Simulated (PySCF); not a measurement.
# C6H6I2, a complex of two parts: NMR shifts and interaction energy, part 2 of 4

PySCF 2.14.0. Atoms count from 0, parts from 1. The steps go on from the part before.

## 5. Interaction energy: B3LYP-D3(BJ)/def2-SVP, 600 fs

Job settings and geometry (Å):

```
{"job": {"kind": "inter", "xc": "B3LYP", "basis": "def2-SVP", "disp": "d3bj"}, "charge": 0, "multiplicity": 1, "parts": [{"atoms": "0-1", "charge": 0, "multiplicity": 1}, {"atoms": "2-13", "charge": 0, "multiplicity": 1}]}
I     -0.707359     0.306016    -3.277144
I     -3.010124     0.620033    -1.963394
C     -0.751519    -1.361856     0.944124
C     -1.358139    -0.541123     1.859189
C     -0.771263     0.619701     2.288644
C      0.413069     1.048839     1.699479
C      0.927216     0.350577     0.568354
C      0.422632    -0.910462     0.319507
H     -1.268378    -2.270533     0.582081
H     -2.314065    -0.734668     2.310573
H     -1.262528     1.400071     2.873025
H      0.918196     1.973085     1.965546
H      1.749276     0.747953     0.056325
H      0.889358    -1.453634    -0.478556
```

Method: B3LYP-D3(BJ)/def2-SVP interaction energy, counterpoise and uncorrected, gas phase.

The program printed:

```text
part 1, own basis, geometry of the cluster
coarse grid: 16056 points
cycle   1  E = -593.4723614065  dE = -6.048e+01  |g| = 3.747e+00  |ddm| = 1.166e+01
cycle   2  E = -594.4394149540  dE = -9.671e-01  |g| = 2.482e+00  |ddm| = 9.388e+00
cycle   3  E = -595.5632947131  dE = -1.124e+00  |g| = 3.384e-01  |ddm| = 3.771e+00
cycle   4  E = -595.5932888835  dE = -2.999e-02  |g| = 1.472e-01  |ddm| = 6.727e-01
cycle   5  E = -595.6006421764  dE = -7.353e-03  |g| = 7.715e-03  |ddm| = 1.773e-01
cycle   6  E = -595.6006600912  dE = -1.791e-05  |g| = 4.190e-04  |ddm| = 1.775e-02
cycle   7  E = -595.6006601383  dE = -4.710e-08  |g| = 6.748e-06  |ddm| = 9.670e-04
final grid: 28088 points
cycle   8  E = -595.6008115935  dE = -4.822e-08  |g| = 3.457e-05  |ddm| = 5.114e-04
cycle   9  E = -595.6008115938  dE = -2.618e-10  |g| = 2.121e-05  |ddm| = 9.866e-05
converged SCF energy = -595.6008115938

part 2, own basis, geometry of the cluster
coarse grid: 10240 points
cycle   1  E = -231.9828812204  dE =  8.809e-01  |g| = 3.462e-01  |ddm| = 4.381e+00
cycle   2  E = -231.9795954815  dE =  3.286e-03  |g| = 3.795e-01  |ddm| = 1.004e+00
cycle   3  E = -232.0195465279  dE = -3.995e-02  |g| = 2.540e-02  |ddm| = 5.215e-01
cycle   4  E = -232.0195559508  dE = -9.423e-06  |g| = 2.282e-02  |ddm| = 6.281e-02
cycle   5  E = -232.0196968578  dE = -1.409e-04  |g| = 6.994e-03  |ddm| = 3.382e-02
cycle   6  E = -232.0197108511  dE = -1.399e-05  |g| = 1.134e-03  |ddm| = 8.831e-03
cycle   7  E = -232.0197111744  dE = -3.233e-07  |g| = 9.326e-05  |ddm| = 1.109e-03
final grid: 99480 points
cycle   8  E = -232.0676732296  dE = -2.633e-05  |g| = 4.768e-03  |ddm| = 3.066e-02
cycle   9  E = -232.0676720797  dE =  1.150e-06  |g| = 5.285e-03  |ddm| = 1.347e-02
cycle  10  E = -232.0676797340  dE = -7.654e-06  |g| = 2.534e-04  |ddm| = 7.064e-03
cycle  11  E = -232.0676797402  dE = -6.262e-09  |g| = 1.920e-04  |ddm| = 4.998e-04
cycle  12  E = -232.0676797509  dE = -1.066e-08  |g| = 3.412e-05  |ddm| = 2.592e-04
cycle  13  E = -232.0676797512  dE = -2.915e-10  |g| = 1.479e-05  |ddm| = 5.138e-05
converged SCF energy = -232.0676797512

part 1, own basis, relaxed alone: E = -595.6006765269 (as before)

part 2, own basis, relaxed alone: E = -232.0829588284 (as before)

cluster
final grid: 127568 points
cycle   1  E = -827.6666587764  dE = -1.039e-03  |g| = 1.025e-02  |ddm| = 2.249e-01
cycle   2  E = -827.6666330433  dE =  2.573e-05  |g| = 1.404e-02  |ddm| = 3.832e-02
cycle   3  E = -827.6666940725  dE = -6.103e-05  |g| = 2.686e-03  |ddm| = 2.104e-02
cycle   4  E = -827.6666961984  dE = -2.126e-06  |g| = 4.696e-04  |ddm| = 3.777e-03
cycle   5  E = -827.6666962452  dE = -4.672e-08  |g| = 2.563e-04  |ddm| = 9.671e-04
cycle   6  E = -827.6666962669  dE = -2.176e-08  |g| = 5.610e-05  |ddm| = 4.722e-04
cycle   7  E = -827.6666962682  dE = -1.249e-09  |g| = 7.302e-06  |ddm| = 9.199e-05
cycle   8  E = -827.6666962682  dE = -1.523e-11  |g| = 2.198e-06  |ddm| = 1.403e-05
converged SCF energy = -827.6666962682

part 1 in the basis of the cluster
final grid: 127568 points
cycle   1  E = -595.6011836701  dE = -3.726e-04  |g| = 1.880e-03  |ddm| = 1.988e-01
cycle   2  E = -595.6011862666  dE = -2.596e-06  |g| = 9.141e-04  |ddm| = 1.055e-02
cycle   3  E = -595.6011864998  dE = -2.332e-07  |g| = 3.320e-04  |ddm| = 2.008e-03
cycle   4  E = -595.6011865350  dE = -3.518e-08  |g| = 6.702e-05  |ddm| = 5.605e-04
cycle   5  E = -595.6011865364  dE = -1.419e-09  |g| = 7.094e-06  |ddm| = 9.100e-05
cycle   6  E = -595.6011865364  dE = -1.342e-11  |g| = 3.369e-06  |ddm| = 1.783e-05
converged SCF energy = -595.6011865364

part 2 in the basis of the cluster
final grid: 127568 points
cycle   1  E = -232.0681890301  dE = -5.086e-04  |g| = 2.608e-03  |ddm| = 7.475e-02
cycle   2  E = -232.0681923428  dE = -3.313e-06  |g| = 2.155e-03  |ddm| = 8.364e-03
cycle   3  E = -232.0681934187  dE = -1.076e-06  |g| = 9.458e-04  |ddm| = 3.637e-03
cycle   4  E = -232.0681936237  dE = -2.050e-07  |g| = 4.738e-04  |ddm| = 1.544e-03
cycle   5  E = -232.0681936899  dE = -6.622e-08  |g| = 4.123e-05  |ddm| = 6.033e-04
cycle   6  E = -232.0681936903  dE = -4.036e-10  |g| = 9.673e-06  |ddm| = 7.258e-05
converged SCF energy = -232.0681936903

Interaction energy (kcal/mol)
  counterpoise       -2.384
  uncorrected        -2.942
  dispersion part    -4.068
  deformation         9.501
  binding             7.117

Decomposition of the uncorrected value (kcal/mol)
  electrostatic      -0.316
  Pauli               2.117
  orbital            -0.675
  dispersion         -4.068

Charge of each part in the cluster: -0.001 0.001
```

It took 33 s on 1 thread of Arm Neoverse V2, shared host; peak memory 0.64 GiB.

Counterpoise interaction energy: -2.38 kcal/mol.

## 6. Nuclear shieldings: 825 fs

Job settings and geometry (Å):

```
{"job": {"kind": "nmr", "xc": "PBE0", "basis": {"default": "pcSseg-1", "I": "def2-SVP"}, "pop": false}, "charge": 0, "multiplicity": 1, "parts": [{"atoms": "0-1", "charge": 0, "multiplicity": 1}, {"atoms": "2-13", "charge": 0, "multiplicity": 1}]}
I     -0.813243     0.225268    -3.218559
I     -2.952004     0.948518    -1.741382
C     -0.822575    -1.039155     1.345696
C     -1.557623    -0.068013     2.047107
C     -0.991556     1.199631     2.183241
C      0.225385     1.470960     1.569136
C      0.976855     0.468597     0.918058
C      0.413287    -0.834146     0.823612
H     -1.286234    -1.983704     1.227627
H     -2.395573    -0.406337     2.603973
H     -1.512492     2.080691     2.608201
H      0.631376     2.465581     1.752679
H      1.939424     0.624611     0.458724
H      0.848486    -1.636995     0.159544
```

Method: GIAO PBE0/pcSseg-1 I:def2-SVP NMR shielding, scalar relativity only through core potentials, gas phase.

The program printed:

```text
coarse grid: 61968 points
cycle   1  E = -808.1189551431  dE = -4.265e+01  |g| = 5.162e+00  |ddm| = 1.298e+01
cycle   2  E = -481.5711707329  dE =  3.265e+02  |g| = 1.840e+01  |ddm| = 4.200e+01
cycle   3  E = -787.9870842652  dE = -3.064e+02  |g| = 5.807e+00  |ddm| = 4.418e+01
cycle   4  E = -825.3841777743  dE = -3.740e+01  |g| = 2.012e+00  |ddm| = 4.389e+01
cycle   5  E = -826.8590434755  dE = -1.475e+00  |g| = 1.359e+00  |ddm| = 4.370e+00
cycle   6  E = -827.2419331232  dE = -3.829e-01  |g| = 6.321e-01  |ddm| = 1.779e+00
cycle   7  E = -827.3119028897  dE = -6.997e-02  |g| = 3.780e-01  |ddm| = 7.083e-01
cycle   8  E = -827.3468184577  dE = -3.492e-02  |g| = 1.915e-01  |ddm| = 3.368e-01
cycle   9  E = -827.3570469434  dE = -1.023e-02  |g| = 9.607e-02  |ddm| = 2.730e-01
cycle  10  E = -827.3597543041  dE = -2.707e-03  |g| = 2.923e-02  |ddm| = 1.142e-01
cycle  11  E = -827.3599860310  dE = -2.317e-04  |g| = 9.067e-03  |ddm| = 3.831e-02
cycle  12  E = -827.3600078633  dE = -2.183e-05  |g| = 3.517e-03  |ddm| = 1.406e-02
cycle  13  E = -827.3600113217  dE = -3.458e-06  |g| = 7.458e-04  |ddm| = 4.090e-03
final grid: 127568 points
cycle  14  E = -827.3599005813  dE =  2.430e-07  |g| = 1.282e-03  |ddm| = 2.695e-03
cycle  15  E = -827.3598993975  dE =  1.184e-06  |g| = 2.371e-03  |ddm| = 3.639e-03
cycle  16  E = -827.3599010722  dE = -1.675e-06  |g| = 1.152e-04  |ddm| = 2.378e-03
cycle  17  E = -827.3599010763  dE = -4.092e-09  |g| = 1.208e-05  |ddm| = 1.340e-04
cycle  18  E = -827.3599010764  dE = -4.638e-11  |g| = 7.628e-06  |ddm| = 2.554e-05
converged SCF energy = -827.3599010764

GIAO shielding tensors (ppm)
atom      isotropic    diamagn.    paramagn.     s11        s22        s33       span
  0 I          nan         nan         nan        nan        nan        nan        nan
  1 I          nan         nan         nan        nan        nan        nan        nan
  2 C       50.528     254.329    -203.801    -65.850     35.315    182.119    247.969
  3 C       52.602     252.255    -199.653    -60.849     35.568    183.087    243.936
  4 C       48.421     255.924    -207.503    -65.959     34.350    176.873    242.833
  5 C       48.945     252.070    -203.125    -63.958     34.337    176.457    240.415
  6 C       46.534     253.448    -206.915    -65.874     25.456    180.019    245.893
  7 C       48.028     255.888    -207.860    -68.550     38.507    174.125    242.674
  8 H       24.426      31.905      -7.479     21.860     24.466     26.953      5.094
  9 H       24.208      29.927      -5.719     21.572     24.542     26.510      4.938
 10 H       23.515      28.455      -4.940     20.931     24.116     25.497      4.567
 11 H       23.793      29.801      -6.009     20.735     24.483     26.160      5.424
 12 H       23.783      31.724      -7.941     21.232     23.817     26.300      5.068
 13 H       23.184      30.978      -7.794     21.680     23.360     24.511      2.831
```

It took 34 s on 1 thread of Arm Neoverse V2, shared host; peak memory 1 GiB.

In short: δ C6 140.4, C7 138.9, C4 138.5, C5 138.0, H13 8.53, H10 8.20 ppm.

## 7. Counterpoise and decomposition: B3LYP-D3(BJ)/def2-SVP, 825 fs

Settings changed since step 6:

```diff
@@ -1,2 +1,2 @@
-{"job": {"kind": "nmr", "xc": "PBE0", "basis": {"default": "pcSseg-1", "I": "def2-SVP"}, "pop": false}, "charge": 0, "multiplicity": 1, "parts": [{"atoms": "0-1", "charge": 0, "multiplicity": 1}, {"atoms": "2-13", "charge": 0, "multiplicity": 1}]}
+{"job": {"kind": "inter", "xc": "B3LYP", "basis": "def2-SVP", "disp": "d3bj"}, "charge": 0, "multiplicity": 1, "parts": [{"atoms": "0-1", "charge": 0, "multiplicity": 1}, {"atoms": "2-13", "charge": 0, "multiplicity": 1}]}
 I     -0.813243     0.225268    -3.218559
```

With the program's defaults for keys left out, this is: B3LYP-D3(BJ)/def2-SVP interaction energy, counterpoise and uncorrected, gas phase.

The program printed:

```text
part 1, own basis, geometry of the cluster
coarse grid: 16056 points
cycle   1  E = -593.4777013187  dE = -6.049e+01  |g| = 3.744e+00  |ddm| = 1.164e+01
cycle   2  E = -594.4563887634  dE = -9.787e-01  |g| = 2.470e+00  |ddm| = 9.360e+00
cycle   3  E = -595.5650520584  dE = -1.109e+00  |g| = 3.334e-01  |ddm| = 3.748e+00
cycle   4  E = -595.5939247635  dE = -2.887e-02  |g| = 1.471e-01  |ddm| = 6.639e-01
cycle   5  E = -595.6012838361  dE = -7.359e-03  |g| = 7.596e-03  |ddm| = 1.770e-01
cycle   6  E = -595.6013012607  dE = -1.742e-05  |g| = 4.165e-04  |ddm| = 1.748e-02
cycle   7  E = -595.6013013069  dE = -4.623e-08  |g| = 6.712e-06  |ddm| = 9.533e-04
final grid: 28088 points
cycle   8  E = -595.6011225716  dE = -3.476e-08  |g| = 2.987e-05  |ddm| = 4.381e-04
cycle   9  E = -595.6011225718  dE = -2.099e-10  |g| = 1.793e-05  |ddm| = 7.031e-05
converged SCF energy = -595.6011225718

part 2, own basis, geometry of the cluster
coarse grid: 10240 points
cycle   1  E = -231.9882797980  dE =  8.054e-01  |g| = 3.366e-01  |ddm| = 4.375e+00
cycle   2  E = -231.9843738266  dE =  3.906e-03  |g| = 3.721e-01  |ddm| = 1.005e+00
cycle   3  E = -232.0230146747  dE = -3.864e-02  |g| = 3.021e-02  |ddm| = 4.973e-01
cycle   4  E = -232.0230036074  dE =  1.107e-05  |g| = 2.946e-02  |ddm| = 6.875e-02
cycle   5  E = -232.0232544882  dE = -2.509e-04  |g| = 5.919e-03  |ddm| = 3.854e-02
cycle   6  E = -232.0232637678  dE = -9.280e-06  |g| = 1.707e-03  |ddm| = 7.783e-03
final grid: 99480 points
cycle   7  E = -232.0709970654  dE = -2.473e-05  |g| = 5.100e-03  |ddm| = 3.420e-02
cycle   8  E = -232.0709930503  dE =  4.015e-06  |g| = 6.442e-03  |ddm| = 1.384e-02
cycle   9  E = -232.0710041305  dE = -1.108e-05  |g| = 9.832e-04  |ddm| = 7.855e-03
cycle  10  E = -232.0710044054  dE = -2.749e-07  |g| = 1.892e-04  |ddm| = 1.267e-03
cycle  11  E = -232.0710044144  dE = -9.051e-09  |g| = 7.733e-05  |ddm| = 3.043e-04
cycle  12  E = -232.0710044160  dE = -1.533e-09  |g| = 1.621e-05  |ddm| = 8.938e-05
cycle  13  E = -232.0710044160  dE = -6.492e-11  |g| = 2.137e-06  |ddm| = 1.922e-05
converged SCF energy = -232.0710044160

part 1, own basis, relaxed alone: E = -595.6006765269 (as before)

part 2, own basis, relaxed alone: E = -232.0829588284 (as before)

cluster
final grid: 127568 points
cycle   1  E = -827.6706317111  dE = -8.858e-04  |g| = 1.031e-02  |ddm| = 1.769e-01
cycle   2  E = -827.6706132162  dE =  1.849e-05  |g| = 1.292e-02  |ddm| = 3.859e-02
cycle   3  E = -827.6706700583  dE = -5.684e-05  |g| = 2.179e-03  |ddm| = 2.138e-02
cycle   4  E = -827.6706716337  dE = -1.575e-06  |g| = 3.975e-04  |ddm| = 3.573e-03
cycle   5  E = -827.6706716704  dE = -3.666e-08  |g| = 2.486e-04  |ddm| = 7.807e-04
cycle   6  E = -827.6706716887  dE = -1.832e-08  |g| = 6.553e-05  |ddm| = 3.834e-04
cycle   7  E = -827.6706716903  dE = -1.578e-09  |g| = 1.043e-05  |ddm| = 1.052e-04
cycle   8  E = -827.6706716903  dE = -4.115e-11  |g| = 3.233e-06  |ddm| = 2.511e-05
converged SCF energy = -827.6706716903

part 1 in the basis of the cluster
final grid: 127568 points
cycle   1  E = -595.6014532852  dE = -3.290e-04  |g| = 1.792e-03  |ddm| = 1.357e-01
cycle   2  E = -595.6014556669  dE = -2.382e-06  |g| = 8.804e-04  |ddm| = 7.382e-03
cycle   3  E = -595.6014558808  dE = -2.139e-07  |g| = 3.364e-04  |ddm| = 1.907e-03
cycle   4  E = -595.6014559135  dE = -3.264e-08  |g| = 1.303e-04  |ddm| = 6.364e-04
cycle   5  E = -595.6014559198  dE = -6.284e-09  |g| = 2.404e-05  |ddm| = 2.340e-04
cycle   6  E = -595.6014559200  dE = -2.099e-10  |g| = 3.300e-06  |ddm| = 4.122e-05
converged SCF energy = -595.6014559200

part 2 in the basis of the cluster
final grid: 127568 points
cycle   1  E = -232.0715055024  dE = -4.988e-04  |g| = 2.335e-03  |ddm| = 6.362e-02
cycle   2  E = -232.0715085939  dE = -3.091e-06  |g| = 1.579e-03  |ddm| = 6.887e-03
cycle   3  E = -232.0715091866  dE = -5.927e-07  |g| = 6.575e-04  |ddm| = 2.817e-03
cycle   4  E = -232.0715092741  dE = -8.744e-08  |g| = 3.584e-04  |ddm| = 1.051e-03
cycle   5  E = -232.0715093123  dE = -3.821e-08  |g| = 4.135e-05  |ddm| = 4.380e-04
cycle   6  E = -232.0715093127  dE = -4.455e-10  |g| = 6.718e-06  |ddm| = 6.289e-05
converged SCF energy = -232.0715093127

Interaction energy (kcal/mol)
  counterpoise       -2.220
  uncorrected        -2.744
  dispersion part    -3.659
  deformation         7.277
  binding             5.057

Decomposition of the uncorrected value (kcal/mol)
  electrostatic      -0.018
  Pauli               1.515
  orbital            -0.581
  dispersion         -3.659

Charge of each part in the cluster: -0.002 0.002
```

It took 33 s on 1 thread of Arm Neoverse V2, shared host; peak memory 0.64 GiB.

In short: -2.22 kcal/mol with counterpoise, basis-set superposition error 0.52.

## 8. NMR shieldings: 1050 fs

Job settings and geometry (Å):

```
{"job": {"kind": "nmr", "xc": "PBE0", "basis": {"default": "pcSseg-1", "I": "def2-SVP"}, "pop": false}, "charge": 0, "multiplicity": 1, "parts": [{"atoms": "0-1", "charge": 0, "multiplicity": 1}, {"atoms": "2-13", "charge": 0, "multiplicity": 1}]}
I     -1.123812     0.457715    -3.345387
I     -3.143571     1.095989    -1.790054
C     -0.738385    -1.553017     0.805310
C     -1.616871    -0.908848     1.591407
C     -1.471026     0.427322     1.947739
C     -0.303335     1.102141     1.569348
C      0.708012     0.395861     0.890813
C      0.510376    -0.921440     0.550730
H     -0.874861    -2.568093     0.433224
H     -2.642514    -1.377862     1.829665
H     -2.244463     0.962808     2.423086
H     -0.195522     2.137926     1.782772
H      1.743610     0.850834     0.703862
H      1.273650    -1.387952    -0.032080
```

Method: GIAO PBE0/pcSseg-1 I:def2-SVP NMR shielding, scalar relativity only through core potentials, gas phase.

The program printed:

```text
coarse grid: 61968 points
cycle   1  E = -808.2294337629  dE = -4.271e+01  |g| = 5.154e+00  |ddm| = 1.310e+01
cycle   2  E = -484.7620060890  dE =  3.235e+02  |g| = 1.809e+01  |ddm| = 4.596e+01
cycle   3  E = -788.9966066073  dE = -3.042e+02  |g| = 5.443e+00  |ddm| = 4.931e+01
cycle   4  E = -822.1926951860  dE = -3.320e+01  |g| = 2.723e+00  |ddm| = 4.663e+01
cycle   5  E = -827.0645272497  dE = -4.872e+00  |g| = 1.039e+00  |ddm| = 1.143e+01
cycle   6  E = -824.2380963580  dE =  2.826e+00  |g| = 2.035e+00  |ddm| = 4.477e+00
cycle   7  E = -827.2897805511  dE = -3.052e+00  |g| = 4.521e-01  |ddm| = 3.942e+00
cycle   8  E = -827.3264568542  dE = -3.668e-02  |g| = 2.957e-01  |ddm| = 4.854e-01
cycle   9  E = -827.3421870072  dE = -1.573e-02  |g| = 2.140e-01  |ddm| = 3.178e-01
cycle  10  E = -827.3567516751  dE = -1.456e-02  |g| = 8.084e-02  |ddm| = 3.376e-01
cycle  11  E = -827.3588487444  dE = -2.097e-03  |g| = 2.787e-02  |ddm| = 1.441e-01
cycle  12  E = -827.3590611203  dE = -2.124e-04  |g| = 1.034e-02  |ddm| = 4.184e-02
cycle  13  E = -827.3590888037  dE = -2.768e-05  |g| = 2.363e-03  |ddm| = 1.227e-02
cycle  14  E = -827.3590898982  dE = -1.095e-06  |g| = 1.468e-03  |ddm| = 3.768e-03
final grid: 127568 points
cycle  15  E = -827.3590036194  dE =  1.297e-06  |g| = 2.622e-03  |ddm| = 4.500e-03
cycle  16  E = -827.3589988797  dE =  4.740e-06  |g| = 4.800e-03  |ddm| = 7.259e-03
cycle  17  E = -827.3590056290  dE = -6.749e-06  |g| = 1.409e-04  |ddm| = 4.690e-03
cycle  18  E = -827.3590056341  dE = -5.020e-09  |g| = 2.132e-05  |ddm| = 1.592e-04
cycle  19  E = -827.3590056342  dE = -1.369e-10  |g| = 3.923e-06  |ddm| = 3.639e-05
converged SCF energy = -827.3590056342

GIAO shielding tensors (ppm)
atom      isotropic    diamagn.    paramagn.     s11        s22        s33       span
  0 I          nan         nan         nan        nan        nan        nan        nan
  1 I          nan         nan         nan        nan        nan        nan        nan
  2 C       54.543     252.796    -198.253    -55.465     39.421    179.674    235.139
  3 C       54.055     253.709    -199.654    -51.097     37.418    175.846    226.942
  4 C       50.513     254.811    -204.298    -67.550     38.273    180.815    248.366
  5 C       48.599     253.256    -204.656    -65.897     30.427    181.268    247.165
  6 C       46.966     253.465    -206.499    -67.978     38.547    170.329    238.307
  7 C       47.961     255.504    -207.543    -67.612     32.281    179.214    246.826
  8 H       23.858      30.272      -6.414     21.409     24.432     25.734      4.325
  9 H       23.321      27.074      -3.752     20.316     24.569     25.079      4.763
 10 H       24.266      30.940      -6.675     21.284     24.846     26.667      5.382
 11 H       24.178      31.193      -7.014     21.967     24.167     26.401      4.434
 12 H       23.080      29.837      -6.756     20.043     24.162     25.035      4.992
 13 H       24.179      32.717      -8.538     21.891     24.159     26.486      4.594
```

Wall time 34 s (1 thread of Arm Neoverse V2, shared host); peak memory 1 GiB.

In short: δ C6 140.0, C7 139.0, C5 138.3, C4 136.4, H12 8.64, H9 8.40 ppm.

(Continued in part 3 of 4.)
